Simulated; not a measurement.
A run for the program: R-wB97M-V/def2-TZVPPD on hydrogen isocyanide (SMILES [C-]#[NH+]) with ghost functions, monomers drawn apart or pushed together. Files ending in .json are basis or fitting sets from the Basis Set Exchange.

Input:
```yaml
crystal:
  periodic: [false, false, false]
  atoms:
    - {symbol: C, position_ang: [0.17563250, 0.14687699, 3.38512782]}
    - {symbol: N, position_ang: [0.27580786, 0.08461070, 4.53769520]}
    - {symbol: H, position_ang: [0.36223543, 0.03093334, 5.53111774]}
basis:
  gaussian:
    orbitals: def2-TZVPPD.json
    ghost_atoms:
      - {symbol: C, position_ang: [-0.21658715, 0.39363787, -1.13054421]}
      - {symbol: N, position_ang: [-0.11584127, 0.33019047, 0.02627859]}
      - {symbol: H, position_ang: [-0.02787827, 0.27470161, 1.03611601]}
hamiltonian:
  xc: {name: wB97M-V}
scf: {lower_state_search: off}
```

**Question.** Predict the final total energy.

**Answer.** -93.4136 hartree.
